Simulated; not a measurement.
bcc V was calculated with PBE (PAW).

A relaxed, unreconstructed slab of the (310) face has 20 atoms, two equal faces of 14.218 Å² each and an energy of -58243.8381 eV. A bulk cell of 10 atoms with the same orientation and in-plane k mesh has -29124.1322 eV. Energies are extrapolated to zero smearing.

Settings: plane-wave cutoff 500 eV, 20×20×1 k mesh (along the axes of the cell as run), Fermi–Dirac smearing 0.1 eV, scalar-relativistic PAW data made under PBE.

Worked out: γ = (E_slab − N E_bulk per atom)/2A = [-58243.8381 − 20 × (-29124.1322/10)]/(2 × 14.218) = 0.1557 eV/Å². With 16.022 J/m² per eV/Å² this is 2.49 J/m², or 2.21 eV per surface cell and face.
